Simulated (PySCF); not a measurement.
# CH8Si2: core binding energies at several levels of theory, part 2 of 3

PySCF 2.14.0. Atoms count from 0. The steps go on from the part before.

## (6) X-ray photoelectron lines: PBE, X2C

The job: settings as JSON, then the geometry in Å.

```
{"job": {"kind": "xps", "xc": "PBE"}, "charge": 0, "multiplicity": 1}
C     -1.549906     0.905144     0.187554
Si    -0.399879    -0.579167     0.356632
Si     1.825353     0.035860    -0.063909
H     -2.591926     0.615831     0.392289
H     -1.268649     1.700621     0.894176
H     -1.502282     1.318551    -0.831449
H     -0.487008    -1.153457     1.737556
H     -0.796652    -1.655423    -0.606884
H      1.955144     0.611801    -1.439959
H      2.266767     1.076995     0.917851
H      2.745585    -1.138482     0.047101
```

Method: delta-SCF UKS PBE, pcX-2 on the ionised atom, pcseg-1 elsewhere, spin-free X2C.

Standard output:

```text
ground state, core basis on atom 0 (C), 121 functions
  cycle   1  E = -622.58239794  |g| = 4.26e-01
  cycle   2  E = -622.50533095  |g| = 6.67e-01
  cycle   3  E = -622.63021684  |g| = 4.95e-02
  cycle   4  E = -622.63113829  |g| = 1.35e-02
  cycle   5  E = -622.63121987  |g| = 2.95e-03
  cycle   6  E = -622.63122168  |g| = 6.72e-04
  cycle   7  E = -622.63122378  |g| = 2.17e-04
  E(ground) = -622.63150564 Eh
hole in C 1s of atom 0
  cycle   1  E = -611.42778653  |g| = 1.52e+00
  cycle   2  E = -610.56118480  |g| = 1.95e+00
  cycle   3  E = -611.94523435  |g| = 3.18e-01
  cycle   4  E = -611.98741888  |g| = 8.30e-02
  cycle   5  E = -611.99159409  |g| = 2.17e-02
  cycle   6  E = -611.99196429  |g| = 3.72e-03
  cycle   7  E = -611.99197263  |g| = 1.11e-03
  cycle   8  E = -611.99197396  |g| = 2.77e-04
  E(ion) = -611.99212095 Eh   <S^2> = 0.7606   hole on atom = 1.000   binding energy = 289.512 eV
ground state, core basis on atom 1 (Si), 132 functions
  cycle   1  E = -622.69712047  |g| = 2.66e-01
  cycle   2  E = -622.69715504  |g| = 3.70e-02
  cycle   3  E = -622.69712721  |g| = 2.97e-02
  cycle   4  E = -622.69726865  |g| = 6.39e-03
  cycle   5  E = -622.69728265  |g| = 1.21e-03
  cycle   6  E = -622.69728363  |g| = 1.49e-04
  E(ground) = -622.69735566 Eh
hole in Si 1s of atom 1
  cycle   1  E = -553.87956428  |g| = 4.42e+00
  cycle   2  E = -553.77022333  |g| = 2.35e+00
  cycle   3  E = -554.48374263  |g| = 8.53e-01
  cycle   4  E = -554.90209476  |g| = 3.35e-01
  cycle   5  E = -554.97433462  |g| = 6.56e-02
  cycle   6  E = -554.97552891  |g| = 4.48e-02
  cycle   7  E = -554.97666597  |g| = 3.61e-03
  cycle   8  E = -554.97667345  |g| = 9.78e-04
  cycle   9  E = -554.97667463  |g| = 3.11e-04
  E(ion) = -554.97674736 Eh   <S^2> = 0.7515   hole on atom = 1.000   binding energy = 1842.772 eV
hole in Si 2p of atom 1
  cycle   1  E = -618.46634259  |g| = 1.23e+00
  cycle   2  E = -618.18453008  |g| = 1.25e+00
  cycle   3  E = -618.75939827  |g| = 2.44e-01
  cycle   4  E = -618.80048653  |g| = 8.69e-02
  cycle   5  E = -618.80452724  |g| = 3.87e-02
  cycle   6  E = -618.80538365  |g| = 2.88e-03
  cycle   7  E = -618.80538795  |g| = 9.16e-04
  cycle   8  E = -618.80538850  |g| = 2.23e-04
  E(ion) = -618.80547000 Eh   <S^2> = 0.7517   hole on atom = 1.002   binding energy = 105.904 eV
  2p3/2 = 105.708 eV   2p1/2 = 106.331 eV
ground state, core basis on atom 2 (Si), 132 functions
  cycle   1  E = -622.69527902  |g| = 2.66e-01
  cycle   2  E = -622.69531393  |g| = 3.52e-02
  cycle   3  E = -622.69529481  |g| = 2.79e-02
  cycle   4  E = -622.69545843  |g| = 5.82e-03
  cycle   5  E = -622.69546626  |g| = 1.27e-03
  cycle   6  E = -622.69546888  |g| = 1.62e-04
  E(ground) = -622.69554791 Eh
hole in Si 1s of atom 2
  cycle   1  E = -553.87910600  |g| = 4.42e+00
  cycle   2  E = -553.82784424  |g| = 2.31e+00
  cycle   3  E = -554.53684880  |g| = 8.05e-01
  cycle   4  E = -554.89437947  |g| = 3.45e-01
  cycle   5  E = -554.96518115  |g| = 1.26e-01
  cycle   6  E = -554.97319301  |g| = 2.85e-02
  cycle   7  E = -554.97365065  |g| = 5.23e-03
  cycle   8  E = -554.97367055  |g| = 9.06e-04
  cycle   9  E = -554.97367057  |g| = 3.49e-04
  E(ion) = -554.97380800 Eh   <S^2> = 0.7515   hole on atom = 1.000   binding energy = 1842.802 eV
hole in Si 2p of atom 2
  cycle   1  E = -618.46475050  |g| = 1.23e+00
  cycle   2  E = -618.24098026  |g| = 1.20e+00
  cycle   3  E = -618.75898977  |g| = 2.38e-01
  cycle   4  E = -618.79401783  |g| = 1.16e-01
  cycle   5  E = -618.80052826  |g| = 4.96e-02
  cycle   6  E = -618.80200777  |g| = 4.32e-03
  cycle   7  E = -618.80201844  |g| = 1.11e-03
  cycle   8  E = -618.80201957  |g| = 3.38e-04
  E(ion) = -618.80212379 Eh   <S^2> = 0.7520   hole on atom = 1.002   binding energy = 105.945 eV
  2p3/2 = 105.741 eV   2p1/2 = 106.364 eV
```

It took 8.7 s on 1 thread of Arm Neoverse V2, shared host; peak memory 0.57 GiB.

Binding energies by hole, beside the orbital energy of the ground state; the difference holds orbital relaxation and, for a density functional, its self-interaction error:

```
       hole  stands for                   environment  ΔSCF (eV; 2p as the shell's mean)  −ε (eV)   ⟨S²⟩
  C1s on C0          C0    methyl carbon bonded to Si                             289.51    269.0  0.761
Si1s on Si1         Si1  silicon bonded to C, Si, 2 H                            1842.77   1783.3  0.751
Si2p on Si1         Si1  silicon bonded to C, Si, 2 H                             105.92     93.9  0.752
Si1s on Si2         Si2     silicon bonded to Si, 3 H                            1842.80   1783.3  0.752
Si2p on Si2         Si2     silicon bonded to Si, 3 H                             105.95     93.9  0.752
```

With the spin-orbit splitting: Si1 2p3/2 105.71, 2p1/2 106.33 eV; Si2 2p3/2 105.74, 2p1/2 106.36 eV. The table gives each 2p level as the mean over the whole 2p shell (two parts 2p3/2, one part 2p1/2), which differs a little from the single hole in the log.

## (7) Core holes by ΔSCF: HF, X2C

Same as in step 6 but for these lines:

```diff
@@ -1,2 +1,2 @@
-{"job": {"kind": "xps", "xc": "PBE"}, "charge": 0, "multiplicity": 1}
+{"job": {"kind": "xps", "xc": "HF"}, "charge": 0, "multiplicity": 1}
 C     -1.549906     0.905144     0.187554
```

Method: delta-SCF UKS HF, pcX-2 on the ionised atom, pcseg-1 elsewhere, spin-free X2C.

Standard output:

```text
ground state, core basis on atom 0 (C), 121 functions
  cycle   1  E = -621.43207845  |g| = 2.72e-01
  cycle   2  E = -621.46742171  |g| = 7.24e-02
  cycle   3  E = -621.47060295  |g| = 1.66e-02
  cycle   4  E = -621.47075604  |g| = 3.46e-03
  cycle   5  E = -621.47076486  |g| = 1.07e-03
  cycle   6  E = -621.47076564  |g| = 3.15e-04
  E(ground) = -621.47076564 Eh
hole in C 1s of atom 0
  cycle   1  E = -610.24888214  |g| = 1.49e+00
  cycle   2  E = -610.61311727  |g| = 7.60e-01
  cycle   3  E = -610.80408548  |g| = 9.68e-02
  cycle   4  E = -610.80812261  |g| = 1.97e-02
  cycle   5  E = -610.80873548  |g| = 1.15e-02
  cycle   6  E = -610.80906760  |g| = 3.49e-03
  cycle   7  E = -610.80909772  |g| = 7.50e-04
  cycle   8  E = -610.80909874  |g| = 2.08e-04
  E(ion) = -610.80909874 Eh   <S^2> = 0.7846   hole on atom = 1.000   binding energy = 290.119 eV
ground state, core basis on atom 1 (Si), 132 functions
  cycle   1  E = -621.53796411  |g| = 7.18e-02
  cycle   2  E = -621.53812472  |g| = 6.59e-03
  cycle   3  E = -621.53813336  |g| = 1.95e-03
  cycle   4  E = -621.53813463  |g| = 6.04e-04
  cycle   5  E = -621.53813481  |g| = 1.25e-04
  E(ground) = -621.53813481 Eh
hole in Si 1s of atom 1
  cycle   1  E = -552.60492974  |g| = 4.32e+00
  cycle   2  E = -553.55703188  |g| = 1.02e+00
  cycle   3  E = -553.66498648  |g| = 8.61e-02
  cycle   4  E = -553.66731203  |g| = 1.62e-02
  cycle   5  E = -553.66747329  |g| = 4.80e-03
  cycle   6  E = -553.66750946  |g| = 2.46e-03
  cycle   7  E = -553.66752167  |g| = 1.46e-03
  cycle   8  E = -553.66752846  |g| = 6.06e-04
  cycle   9  E = -553.66752975  |g| = 1.51e-04
  E(ion) = -553.66752975 Eh   <S^2> = 0.7552   hole on atom = 1.000   binding energy = 1846.853 eV
hole in Si 2p of atom 1
  cycle   1  E = -617.31610823  |g| = 1.21e+00
  cycle   2  E = -617.61066401  |g| = 4.09e-01
  cycle   3  E = -617.64460721  |g| = 2.84e-02
  cycle   4  E = -617.64521204  |g| = 1.05e-02
  cycle   5  E = -617.64534905  |g| = 5.36e-03
  cycle   6  E = -617.64541227  |g| = 2.77e-03
  cycle   7  E = -617.64543199  |g| = 1.34e-03
  cycle   8  E = -617.64543724  |g| = 4.30e-04
  E(ion) = -617.64543724 Eh   <S^2> = 0.7607   hole on atom = 1.002   binding energy = 105.926 eV
  2p3/2 = 105.735 eV   2p1/2 = 106.329 eV
ground state, core basis on atom 2 (Si), 132 functions
  cycle   1  E = -621.53599624  |g| = 7.17e-02
  cycle   2  E = -621.53615025  |g| = 5.68e-03
  cycle   3  E = -621.53615767  |g| = 1.19e-03
  cycle   4  E = -621.53615842  |g| = 4.14e-04
  E(ground) = -621.53615842 Eh
hole in Si 1s of atom 2
  cycle   1  E = -552.60316469  |g| = 4.32e+00
  cycle   2  E = -553.56340806  |g| = 1.01e+00
  cycle   3  E = -553.66071269  |g| = 7.53e-02
  cycle   4  E = -553.66208325  |g| = 1.19e-02
  cycle   5  E = -553.66218104  |g| = 4.49e-03
  cycle   6  E = -553.66221009  |g| = 2.45e-03
  cycle   7  E = -553.66222348  |g| = 1.41e-03
  cycle   8  E = -553.66223062  |g| = 5.20e-04
  cycle   9  E = -553.66223154  |g| = 1.31e-04
  E(ion) = -553.66223154 Eh   <S^2> = 0.7553   hole on atom = 1.000   binding energy = 1846.944 eV
hole in Si 2p of atom 2
  cycle   1  E = -617.31389601  |g| = 1.20e+00
  cycle   2  E = -617.61253798  |g| = 3.94e-01
  cycle   3  E = -617.63902365  |g| = 2.62e-02
  cycle   4  E = -617.63953336  |g| = 9.72e-03
  cycle   5  E = -617.63966127  |g| = 5.29e-03
  cycle   6  E = -617.63972228  |g| = 2.77e-03
  cycle   7  E = -617.63974367  |g| = 1.23e-03
  cycle   8  E = -617.63974857  |g| = 4.22e-04
  E(ion) = -617.63974857 Eh   <S^2> = 0.7625   hole on atom = 1.002   binding energy = 106.027 eV
  2p3/2 = 105.829 eV   2p1/2 = 106.423 eV
```

Wall time 7.9 s (1 thread of Arm Neoverse V2, shared host); peak memory 0.57 GiB.

The holes in one table. −ε is the ground-state orbital energy:

| hole | stands for | environment | ΔSCF (eV; 2p as the shell's mean) | −ε (eV) | ⟨S²⟩ |
| --- | --- | --- | --- | --- | --- |
| C1s on C0 | C0 | methyl carbon bonded to Si | 290.12 | 305.4 | 0.785 |
| Si1s on Si1 | Si1 | silicon bonded to C, Si, 2 H | 1846.85 | 1875.8 | 0.755 |
| Si2p on Si1 | Si1 | silicon bonded to C, Si, 2 H | 105.93 | 114.9 | 0.761 |
| Si1s on Si2 | Si2 | silicon bonded to Si, 3 H | 1846.94 | 1875.8 | 0.755 |
| Si2p on Si2 | Si2 | silicon bonded to Si, 3 H | 106.03 | 114.9 | 0.762 |

With the spin-orbit splitting: Si1 2p3/2 105.73, 2p1/2 106.33 eV; Si2 2p3/2 105.83, 2p1/2 106.42 eV. The table gives each 2p level as the mean over the whole 2p shell (two parts 2p3/2, one part 2p1/2), which differs a little from the single hole in the log.

## (8) Core-electron binding energies: SCAN, X2C

Same as in step 7 but for these lines:

```diff
@@ -1,2 +1,2 @@
-{"job": {"kind": "xps", "xc": "HF"}, "charge": 0, "multiplicity": 1}
+{"job": {"kind": "xps", "basis": "pcX-1"}, "charge": 0, "multiplicity": 1}
 C     -1.549906     0.905144     0.187554
```

Level: delta-SCF UKS SCAN, pcX-1 on the ionised atom, pcseg-1 elsewhere, spin-free X2C.

Standard output:

```text
ground state, core basis on atom 0 (C), 100 functions
  cycle   1  E = -622.91694068  |g| = 3.69e-01
  cycle   2  E = -622.88585760  |g| = 4.97e-01
  cycle   3  E = -622.95249940  |g| = 3.51e-02
  cycle   4  E = -622.95291855  |g| = 9.78e-03
  cycle   5  E = -622.95295910  |g| = 2.44e-03
  cycle   6  E = -622.95296096  |g| = 6.58e-04
  cycle   7  E = -622.95296062  |g| = 1.60e-04
  E(ground) = -623.01693988 Eh
hole in C 1s of atom 0
  cycle   1  E = -611.71826652  |g| = 1.50e+00
  cycle   2  E = -611.17865801  |g| = 1.70e+00
  cycle   3  E = -612.24614087  |g| = 3.04e-01
  cycle   4  E = -612.28326199  |g| = 5.14e-02
  cycle   5  E = -612.28469642  |g| = 1.73e-02
  cycle   6  E = -612.28493754  |g| = 3.24e-03
  cycle   7  E = -612.28494943  |g| = 1.39e-03
  cycle   8  E = -612.28495199  |g| = 6.57e-04
  cycle   9  E = -612.28495213  |g| = 1.98e-04
  E(ion) = -612.34754906 Eh   <S^2> = 0.7672   hole on atom = 1.000   binding energy = 290.329 eV
ground state, core basis on atom 1 (Si), 112 functions
  cycle   1  E = -623.04997013  |g| = 1.83e-01
  cycle   2  E = -623.04969343  |g| = 5.42e-02
  cycle   3  E = -623.04953664  |g| = 5.50e-02
  cycle   4  E = -623.05040399  |g| = 5.59e-03
  cycle   5  E = -623.05040855  |g| = 2.73e-04
  E(ground) = -623.07199611 Eh
hole in Si 1s of atom 1
  cycle   1  E = -554.13251473  |g| = 4.35e+00
  cycle   2  E = -554.34892244  |g| = 2.06e+00
  cycle   3  E = -554.92419115  |g| = 6.44e-01
  cycle   4  E = -555.16741859  |g| = 2.10e-01
  cycle   5  E = -555.19769956  |g| = 3.90e-02
  cycle   6  E = -555.19802952  |g| = 2.88e-02
  cycle   7  E = -555.19851882  |g| = 3.28e-03
  cycle   8  E = -555.19852632  |g| = 1.05e-03
  cycle   9  E = -555.19852757  |g| = 2.11e-04
  E(ion) = -555.22872213 Eh   <S^2> = 0.7524   hole on atom = 1.000   binding energy = 1846.110 eV
hole in Si 2p of atom 1
  cycle   1  E = -618.78836237  |g| = 1.23e+00
  cycle   2  E = -618.69087703  |g| = 1.05e+00
  cycle   3  E = -619.09091730  |g| = 1.90e-01
  cycle   4  E = -619.11572801  |g| = 6.05e-02
  cycle   5  E = -619.11789598  |g| = 2.23e-02
  cycle   6  E = -619.11817753  |g| = 4.24e-03
  cycle   7  E = -619.11818981  |g| = 6.79e-04
  cycle   8  E = -619.11818939  |g| = 2.70e-04
  E(ion) = -619.15142211 Eh   <S^2> = 0.7519   hole on atom = 1.002   binding energy = 106.684 eV
  2p3/2 = 106.481 eV   2p1/2 = 107.102 eV
ground state, core basis on atom 2 (Si), 112 functions
  cycle   1  E = -623.04948784  |g| = 1.81e-01
  cycle   2  E = -623.04958616  |g| = 3.60e-02
  cycle   3  E = -623.04970082  |g| = 2.46e-02
  cycle   4  E = -623.04993332  |g| = 4.11e-03
  cycle   5  E = -623.04993866  |g| = 1.27e-04
  E(ground) = -623.07159849 Eh
hole in Si 1s of atom 2
  cycle   1  E = -554.13343551  |g| = 4.35e+00
  cycle   2  E = -554.41622108  |g| = 2.02e+00
  cycle   3  E = -554.97654820  |g| = 5.84e-01
  cycle   4  E = -555.16601850  |g| = 2.08e-01
  cycle   5  E = -555.19482035  |g| = 6.10e-02
  cycle   6  E = -555.19655615  |g| = 2.34e-02
  cycle   7  E = -555.19687071  |g| = 3.68e-03
  cycle   8  E = -555.19687732  |g| = 1.49e-03
  cycle   9  E = -555.19687967  |g| = 2.76e-04
  E(ion) = -555.22722406 Eh   <S^2> = 0.7525   hole on atom = 1.000   binding energy = 1846.139 eV
hole in Si 2p of atom 2
  cycle   1  E = -618.78845932  |g| = 1.23e+00
  cycle   2  E = -618.73961414  |g| = 1.01e+00
  cycle   3  E = -619.09389340  |g| = 1.72e-01
  cycle   4  E = -619.11248186  |g| = 7.55e-02
  cycle   5  E = -619.11565286  |g| = 2.75e-02
  cycle   6  E = -619.11611255  |g| = 3.99e-03
  cycle   7  E = -619.11612198  |g| = 1.49e-03
  cycle   8  E = -619.11612528  |g| = 4.40e-04
  E(ion) = -619.14978674 Eh   <S^2> = 0.7528   hole on atom = 1.002   binding energy = 106.718 eV
  2p3/2 = 106.518 eV   2p1/2 = 107.139 eV
```

Run time: 11 s. Hardware: 1 thread of Arm Neoverse V2, shared host; peak memory 0.57 GiB.

Binding energies by hole, beside the orbital energy of the ground state; the difference holds orbital relaxation and, for a density functional, its self-interaction error:

```
       hole  stands for                   environment  ΔSCF (eV; 2p as the shell's mean)  −ε (eV)   ⟨S²⟩
  C1s on C0          C0    methyl carbon bonded to Si                             290.33    273.3  0.767
Si1s on Si1         Si1  silicon bonded to C, Si, 2 H                            1846.11   1793.2  0.752
Si2p on Si1         Si1  silicon bonded to C, Si, 2 H                             106.69     96.1  0.752
Si1s on Si2         Si2     silicon bonded to Si, 3 H                            1846.14   1793.1  0.753
Si2p on Si2         Si2     silicon bonded to Si, 3 H                             106.73     96.0  0.753
```

With the spin-orbit splitting: Si1 2p3/2 106.48, 2p1/2 107.10 eV; Si2 2p3/2 106.52, 2p1/2 107.14 eV. The table gives each 2p level as the mean over the whole 2p shell (two parts 2p3/2, one part 2p1/2), which differs a little from the single hole in the log.

## (9) Core holes by ΔSCF: SCAN, X2C

Same as in step 8 but for these lines:

```diff
@@ -1,2 +1,2 @@
-{"job": {"kind": "xps", "basis": "pcX-1"}, "charge": 0, "multiplicity": 1}
+{"job": {"kind": "xps", "basis": "def2-TZVP"}, "charge": 0, "multiplicity": 1}
 C     -1.549906     0.905144     0.187554
```

Method: delta-SCF UKS SCAN, def2-TZVP on the ionised atom, pcseg-1 elsewhere, spin-free X2C.

Standard output:

```text
ground state, core basis on atom 0 (C), 107 functions
  cycle   1  E = -622.93239611  |g| = 3.83e-01
  cycle   2  E = -622.89606548  |g| = 5.22e-01
  cycle   3  E = -622.97086446  |g| = 3.67e-02
  cycle   4  E = -622.97135253  |g| = 1.04e-02
  cycle   5  E = -622.97140049  |g| = 2.66e-03
  cycle   6  E = -622.97140217  |g| = 7.50e-04
  cycle   7  E = -622.97140256  |g| = 2.05e-04
  E(ground) = -623.03566648 Eh
hole in C 1s of atom 0
  cycle   1  E = -611.73483905  |g| = 1.46e+00
  cycle   2  E = -611.22912564  |g| = 1.55e+00
  cycle   3  E = -612.23126719  |g| = 3.47e-01
  cycle   4  E = -612.28616465  |g| = 5.19e-02
  cycle   5  E = -612.28786242  |g| = 1.70e-02
  cycle   6  E = -612.28808612  |g| = 3.26e-03
  cycle   7  E = -612.28809768  |g| = 1.60e-03
  cycle   8  E = -612.28810010  |g| = 6.03e-04
  cycle   9  E = -612.28810078  |g| = 2.29e-04
  E(ion) = -612.35075727 Eh   <S^2> = 0.7660   hole on atom = 1.000   binding energy = 290.751 eV
ground state, core basis on atom 1 (Si), 109 functions
  cycle   1  E = -622.99688416  |g| = 3.94e-02
  cycle   2  E = -622.99685007  |g| = 2.99e-02
  cycle   3  E = -622.99700647  |g| = 9.43e-03
  cycle   4  E = -622.99703247  |g| = 8.06e-04
  cycle   5  E = -622.99703119  |g| = 3.87e-04
  E(ground) = -623.01956644 Eh
hole in Si 1s of atom 1
  cycle   1  E = -554.05975746  |g| = 2.95e+00
  cycle   2  E = -554.18449298  |g| = 1.66e+00
  cycle   3  E = -554.77780952  |g| = 5.42e-01
  cycle   4  E = -554.99360662  |g| = 1.30e-01
  cycle   5  E = -555.00535033  |g| = 3.30e-02
  cycle   6  E = -555.00592262  |g| = 1.31e-02
  cycle   7  E = -555.00602389  |g| = 2.05e-03
  cycle   8  E = -555.00602634  |g| = 7.59e-04
  cycle   9  E = -555.00602543  |g| = 2.87e-04
  E(ion) = -555.03670171 Eh   <S^2> = 0.7523   hole on atom = 1.000   binding energy = 1849.908 eV
hole in Si 2p of atom 1
  cycle   1  E = -618.73361784  |g| = 1.18e+00
  cycle   2  E = -618.59811842  |g| = 1.00e+00
  cycle   3  E = -619.01944300  |g| = 2.27e-01
  cycle   4  E = -619.05773480  |g| = 5.35e-02
  cycle   5  E = -619.05927951  |g| = 2.54e-02
  cycle   6  E = -619.05966654  |g| = 2.56e-03
  cycle   7  E = -619.05966873  |g| = 9.40e-04
  cycle   8  E = -619.05967039  |g| = 2.86e-04
  E(ion) = -619.09547185 Eh   <S^2> = 0.7518   hole on atom = 1.003   binding energy = 106.780 eV
  2p3/2 = 106.584 eV   2p1/2 = 107.195 eV
ground state, core basis on atom 2 (Si), 109 functions
  cycle   1  E = -622.99411533  |g| = 4.20e-02
  cycle   2  E = -622.99416810  |g| = 2.49e-02
  cycle   3  E = -622.99427509  |g| = 6.51e-03
  cycle   4  E = -622.99429114  |g| = 9.22e-04
  cycle   5  E = -622.99429125  |g| = 4.25e-04
  E(ground) = -623.01677550 Eh
hole in Si 1s of atom 2
  cycle   1  E = -554.05744360  |g| = 2.95e+00
  cycle   2  E = -554.24509571  |g| = 1.61e+00
  cycle   3  E = -554.81235997  |g| = 4.90e-01
  cycle   4  E = -554.98605244  |g| = 1.44e-01
  cycle   5  E = -554.99866008  |g| = 5.79e-02
  cycle   6  E = -555.00061817  |g| = 8.83e-03
  cycle   7  E = -555.00065960  |g| = 3.04e-03
  cycle   8  E = -555.00066552  |g| = 7.49e-04
  cycle   9  E = -555.00066751  |g| = 3.83e-04
  E(ion) = -555.03146574 Eh   <S^2> = 0.7524   hole on atom = 1.000   binding energy = 1849.975 eV
hole in Si 2p of atom 2
  cycle   1  E = -618.73026339  |g| = 1.18e+00
  cycle   2  E = -618.64756742  |g| = 9.43e-01
  cycle   3  E = -619.01816443  |g| = 2.11e-01
  cycle   4  E = -619.05000952  |g| = 7.36e-02
  cycle   5  E = -619.05276250  |g| = 3.07e-02
  cycle   6  E = -619.05335001  |g| = 3.83e-03
  cycle   7  E = -619.05336072  |g| = 1.46e-03
  cycle   8  E = -619.05336221  |g| = 4.59e-04
  E(ion) = -619.08878279 Eh   <S^2> = 0.7526   hole on atom = 1.003   binding energy = 106.886 eV
  2p3/2 = 106.692 eV   2p1/2 = 107.303 eV
```

Wall time 13 s (1 thread of Arm Neoverse V2, shared host); peak memory 0.57 GiB.

The holes in one table. −ε is the ground-state orbital energy:

```
       hole  stands for                   environment  ΔSCF (eV; 2p as the shell's mean)  −ε (eV)   ⟨S²⟩
  C1s on C0          C0    methyl carbon bonded to Si                             290.75    273.4  0.766
Si1s on Si1         Si1  silicon bonded to C, Si, 2 H                            1849.91   1794.1  0.752
Si2p on Si1         Si1  silicon bonded to C, Si, 2 H                             106.79     96.1  0.752
Si1s on Si2         Si2     silicon bonded to Si, 3 H                            1849.97   1794.1  0.752
Si2p on Si2         Si2     silicon bonded to Si, 3 H                             106.90     96.1  0.753
```

With the spin-orbit splitting: Si1 2p3/2 106.58, 2p1/2 107.19 eV; Si2 2p3/2 106.69, 2p1/2 107.30 eV. The table gives each 2p level as the mean over the whole 2p shell (two parts 2p3/2, one part 2p1/2), which differs a little from the single hole in the log.

(Continued in part 3 of 3.)
